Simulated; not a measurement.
Consider the formal loss of a carbene: `OC(O)F` → `[CH]F` + `OO`.

Program: an electronic-structure code. Geometries: PBE0-D4/def2-TZVP. ΔE: electronic, gas phase. CCSD(T)/CBS is the MP2 limit (def2-TZVPP, def2-QZVPP) plus CCSD(T) − MP2 in def2-TZVPP, frozen cores. This one scheme is used for every species. Each species was taken in one conformer, which may not be the lowest.

```
 species  CCSD(T)/def2-TZVPP energy (Eh)
`OC(O)F`                      -289.85235
 `[CH]F`                      -138.23428
    `OO`                      -151.36478
```

Q: Work out ΔE.

A: ΔE = (-138.23428) + (-151.36478) − (-289.85235) = 0.25329 Eh = +6.89 eV. CCSD(T)/CBS gives +6.95 eV.

Largest T1 diagnostic among the species: 0.018.

Leaving LDA and LC-ωPBE aside and taking each functional with its dispersion term where it has one, the values, not all of them listed here, spread over 0.82 eV, from BLYP-D4 to PBE-QIDH. LDA lies +0.86 eV from PBE without D4. At CCSD(T), def2-SVP lies +0.09 eV from the extrapolated value and def2-TZVPP −0.06 eV. From BLYP to BHLYP (50 % exact exchange), in def2-TZVPP and without D4, ΔE moves by +0.61 eV.

Wall times of runs on species here (3 to 7 atoms): CCSD(T)/def2-SVP single point (3 runs), 0.2 to 2.1 s each; MP2/def2-QZVPP single point, 12 s. They ran on 2 threads of Arm Neoverse V1 (where recorded). Some hosts were shared with other jobs. The program was a development build.
